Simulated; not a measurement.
The gradient vanishes at this geometry of O(CH3)2.

```xyz
9

O      0.0000     0.0000     0.0000
C      0.0000     0.0000     1.3761
H     -1.0323     0.0000     1.7784
H      0.5161    -0.8940     1.7784
H      0.5161     0.8940     1.7784
C      0.0000     0.0000    -1.3761
H      1.0323     0.0000    -1.7784
H     -0.5161    -0.8940    -1.7784
H     -0.5161     0.8940    -1.7784
```
Charge 0, spin multiplicity 1.

**Question.** Is this stationary point a minimum or a saddle point for PBE-D3(BJ)/def2-TZVP, restricted as run? Give the evidence from the Hessian.

**Answer.** Saddle of order 3, 500i, 500i, 110i cm⁻¹. Harmonic wavenumbers (cm⁻¹): 500i, 500i, 110i, 820, 1087, 1087, 1190, 1190, 1368, 1439, 1439, 1444 (the lowest ones). The lowest imaginary mode moves mainly O1, H4, H8, H5, H9. Stepping along it and relaxing lowers the energy by 34.7 kcal/mol: the bonds are kept, in a shape that is bent, 112° (that point against this one: sorted bond angles differing by up to 68°), and the point group is then C2v (minimum). The finite-difference Hessian keeps the D3 coordination weights fixed.
